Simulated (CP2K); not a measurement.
# GFN1-xTB run of C3H3 (cyclopropenyl radical)

What is the vertical electron affinity of C3H3 (cyclopropenyl radical) at GFN1-xTB? 

Program for the calculation: CP2K 2026.2.

6 further runs of the same task are left out: 5 that didn't finish, 1 set aside as unsound or not needed.

**1. The system as given**

The species is C3H3 (6 atoms), meant as a doublet with charge 0. SMILES: `[CH]1C=C1`. Geometry: relaxed at PBE0-D4/def2-TZVP.

Bond lengths: C1–C2 1.451 Å, C1–C3 1.451 Å, C2–C3 1.307 Å, C1–H4 1.090 Å, C2–H5 1.077 Å, C3–H6 1.077 Å. Angles: C1–C2–C3 63.2°, C2–C1–C3 53.5°, C1–C3–C2 63.2°, C1–C2–H5 148.3°, C3–C2–H5 148.5°, C2–C1–H4 129.6°, C3–C1–H4 129.6°, C1–C3–H6 148.3°, C2–C3–H6 148.5°.

**2. The energy at GFN1-xTB**

molecule.inp reads:

```
&GLOBAL
   PROJECT molecule
   RUN_TYPE ENERGY
   PRINT_LEVEL MEDIUM
&END

&FORCE_EVAL
   METHOD QUICKSTEP
   &DFT
      CHARGE 0
      MULTIPLICITY 2
      SPIN_POLARIZED T
      &QS
         METHOD XTB
         EPS_DEFAULT 1.0E-10
         &XTB
            GFN_TYPE TBLITE
            &TBLITE
               METHOD GFN1
            &END
            CHECK_ATOMIC_CHARGES F
         &END
      &END
      &POISSON
         PERIODIC NONE
         POISSON_SOLVER ANALYTIC
      &END
      &SCF
         SCF_GUESS ATOMIC
         EPS_SCF 1.0E-06
         MAX_SCF 150
         ADDED_MOS 2
         &DIAGONALIZATION
            ALGORITHM STANDARD
         &END
         &MIXING
            METHOD DIRECT_P_MIXING
            ALPHA 0.4
         &END
         &SMEAR ON
            METHOD FERMI_DIRAC
            ELECTRONIC_TEMPERATURE [K] 300
            FIXED_MAGNETIC_MOMENT 1.0
         &END
      &END
      &PRINT
         &MOMENTS
            PERIODIC F
            REFERENCE COM
            MAX_MOMENT 1
         &END
         &MO ON
            ENERGIES T
            OCCUPATION_NUMBERS T
            NDIGITS 6
            &EACH
               QS_SCF 0
            &END
            ADD_LAST NUMERIC
         &END
         &HIRSHFELD OFF
         &END
      &END
   &END
   &SUBSYS
      &CELL
         ABC [angstrom] 11 9.2 10.9
         PERIODIC NONE
      &END
      &COORD
         C     -0.672510    -0.511460    -0.389220
         C      0.569550     0.236690    -0.449260
         C      0.154530    -0.120620     0.737460
         H     -1.684210    -0.200530    -0.649440
         H      1.315420     0.727680    -1.051860
         H      0.317210    -0.131770     1.802310
      &END
      &TOPOLOGY
         &CENTER_COORDINATES
         &END
      &END
   &END
&END
```

Started as:

```
$ OMP_NUM_THREADS=1 cp2k.psmp molecule.inp > molecule.out
```

The program printed:

```text
CP2K| version string:                                       CP2K version 2026.2
[...]
 GLOBAL| Method name                                                        CP2K
[...]
 GLOBAL| Run type                                                         ENERGY
[...]
                             - Atoms:                                          6
[...]
                             - Spherical basis functions:                     18
[...]
 Number of electrons:                                                          8
[...]
  *** SCF run converged in    12 steps ***
[...]
  Fermi energy:                                                -0.30844664192441
[...]
 TB_DIPOLE| Moment [Debye]          0.58200572       0.44005211       0.33602439
 TB_DIPOLE| Derivative [a.u.]       0.00000000       0.00000000       0.00000000
[...]
 ENERGY| Total FORCE_EVAL ( QS ) energy [hartree]             -7.772608563312900
[...]
```

It took 1 s on 1 thread of Intel Xeon Platinum 8488C (Sapphire Rapids), shared host; peak memory 0.19 GiB.

**3. The singlet anion, same level**

gas.inp reads:

```
&GLOBAL
   PROJECT gas
   RUN_TYPE ENERGY
   PRINT_LEVEL MEDIUM
&END GLOBAL

&FORCE_EVAL
   METHOD QS
   &DFT
      CHARGE -1
      &QS
         METHOD XTB
         EPS_DEFAULT 1.0E-10
         &XTB
            GFN_TYPE TBLITE
            &TBLITE
               METHOD GFN1
            &END TBLITE
            CHECK_ATOMIC_CHARGES F
         &END XTB
      &END QS
      &POISSON
         PERIODIC NONE
         POISSON_SOLVER ANALYTIC
      &END POISSON
      &SCF
         SCF_GUESS ATOMIC
         EPS_SCF 1.0E-06
         MAX_SCF 150
         ADDED_MOS 2
         &DIAGONALIZATION
            ALGORITHM STANDARD
         &END DIAGONALIZATION
         &MIXING
            METHOD DIRECT_P_MIXING
            ALPHA 0.4
         &END MIXING
         &SMEAR ON
            METHOD FERMI_DIRAC
            ELECTRONIC_TEMPERATURE [K] 300
         &END SMEAR
      &END SCF
      &PRINT
         &MOMENTS
            PERIODIC F
            REFERENCE COM
            MAX_MOMENT 1
         &END MOMENTS
         &MO ON
            ENERGIES T
            OCCUPATION_NUMBERS T
            NDIGITS 6
            &EACH
               QS_SCF 0
            &END EACH
            ADD_LAST NUMERIC
         &END MO
         &HIRSHFELD OFF
         &END HIRSHFELD
      &END PRINT
   &END DFT
   &SUBSYS
      &CELL
         ABC 11 9.2 10.9
         PERIODIC NONE
      &END CELL
      &COORD
         C     -0.672510    -0.511460    -0.389220
         C      0.569550     0.236690    -0.449260
         C      0.154530    -0.120620     0.737460
         H     -1.684210    -0.200530    -0.649440
         H      1.315420     0.727680    -1.051860
         H      0.317210    -0.131770     1.802310
      &END COORD
      &TOPOLOGY
         &CENTER_COORDINATES
         &END CENTER_COORDINATES
      &END TOPOLOGY
   &END SUBSYS
&END FORCE_EVAL
```

Started as:

```
$ OMP_NUM_THREADS=1 cp2k.psmp -i gas.inp -o gas.out
```

The program printed:

```text
CP2K| version string:                                       CP2K version 2026.2
[...]
 GLOBAL| Method name                                                        CP2K
[...]
 GLOBAL| Run type                                                         ENERGY
[...]
                             - Atoms:                                          6
[...]
                             - Spherical basis functions:                     18
[...]
 Number of electrons:                                                         16
[...]
  *** SCF run converged in    10 steps ***
[...]
  Fermi energy:                                                 0.01398989603944
[...]
 TB_DIPOLE| Moment [Debye]          1.98952549       0.90754301       0.96895236
 TB_DIPOLE| Derivative [a.u.]       0.00000000       0.00000000       0.00000000
[...]
 ENERGY| Total FORCE_EVAL ( QS ) energy [hartree]             -7.922270172989185
[...]
```

Wall time 1 s (1 thread of Intel Xeon Platinum 8488C (Sapphire Rapids), shared host); peak memory 0.19 GiB.

**4. What came out**

Level: GFN1-xTB.

```
                                               quantity         value
                             doublet C3H3: total energy   -7.77261 Eh
doublet C3H3: dipole moment (from atomic charges alone)        0.80 D
       doublet C3H3: HOMO energy (highest over α and β)      -8.93 eV
        doublet C3H3: LUMO energy (lowest over α and β)      -8.12 eV
                        doublet C3H3: dispersion energy  -3.07 kJ/mol
                            singlet anion: total energy   -7.92227 Eh
                             singlet anion: HOMO energy      -0.17 eV
                             singlet anion: LUMO energy       0.93 eV
                           singlet anion: HOMO–LUMO gap       1.09 eV
                       singlet anion: dispersion energy  -3.07 kJ/mol
      vertical electron affinity (to the singlet anion)      4.072 eV
```

What this shows: At fixed nuclei the extra electron is bound by 4.07 eV (393 kJ/mol). A minimal valence basis can't be trusted even for the sign of an electron affinity. No empirical shift is applied, and without it xTB methods put this difference several eV too high. The dipole (doublet C3H3) comes from point charges on the atoms alone, without atomic dipoles, so it is partial.
